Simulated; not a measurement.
Input file:

```yaml
crystal:
  periodic: [false, false, false]
  atoms:
    - {symbol: B, position_ang: [0.000000, 0.176579, -0.585508]}
    - {symbol: Al, position_ang: [0.000000, 0.126579, -0.585508]}
    - {symbol: H, position_ang: [0.000000, 0.377023, 2.472900]}
    - {symbol: H, position_ang: [0.000000, -1.337765, -2.232722]}
basis:
  gaussian: {orbitals: STO-3G}
correlation: {method: fic_nevpt4_sd, electrons: outside_noble_gas, active_space: {window: {electrons: 8, orbitals: 6}, states: [{multiplicity: 1, weights: [0.5, 1, 1]}, {multiplicity: 3, weights: [1]}], root: 1}}
```

```sh
$ dft run in.yaml --threads 1 --pin off --events-out ev --progress --plain --max-ram 2393MiB
```

Task: One thing in this input was set wrong on purpose, beside settings that are merely unusual. What is the gravest fault, and what does the program do?

Result: Atoms on top of each other. How the run ends: converged.
```
259 factors; integrals over basis functions are off by at most 2.8e-8 eV
mean field evaluation 1: about 6762.9663 eV, gradient 1.3e2 eV
mean field evaluation 2: about 6762.7963 eV, gradient 1.3e2 eV
mean field evaluation 4: about 6755.5935 eV, gradient 1.2e1 eV
mean field evaluation 8: about 6755.2426 eV, gradient 1.4e1 eV
mean field evaluation 16: about 6746.4692 eV, gradient 1.6e0 eV
a density is far from that of the atoms, so the factors are made again for it
267 factors; integrals over basis functions are off by at most 2.3e-8 eV
mean field evaluation 32: about 6754.2412 eV, gradient 1.4e1 eV
mean field 6746.37513397 eV, 247.9247133159 hartree, gradient 5.5e-7 eV, S^2 0.000000; 4 other end points of the search recorded, 0 dependent functions left out; unrestricted orbitals would lower it
reference 6746.37513397 eV, 247.9247133159 hartree; 10, 10 occupied and 6, 6 virtual orbitals, 267 factors
state 6737.66819156 eV, 247.6047390842 hartree
state 6751.71696525 eV, 248.1210219948 hartree
state 6752.13056483 eV, 248.1362214989 hartree
state 6737.66819156 eV, 247.6047390842 hartree; corrected 6737.09931034 eV, 247.5838330850 hartree
state 6751.71696525 eV, 248.1210219948 hartree; corrected 6751.28103304 eV, 248.1050017815 hartree
state 6752.13056483 eV, 248.1362214989 hartree; corrected 6751.76864394 eV, 248.1229211517 hartree
state 6737.66775201 eV, 247.6047229310 hartree
state 6737.66775201 eV, 247.6047229310 hartree; corrected 6737.09879610 eV, 247.5838141871 hartree
Total energy: 6751.28103304 eV, 248.1050017815 hartree
```

Run time: the run behind this (4 atoms in its input) took 1.7 s of wall time on one thread of Arm Neoverse V2. The host was shared with other jobs. The program was a development build.
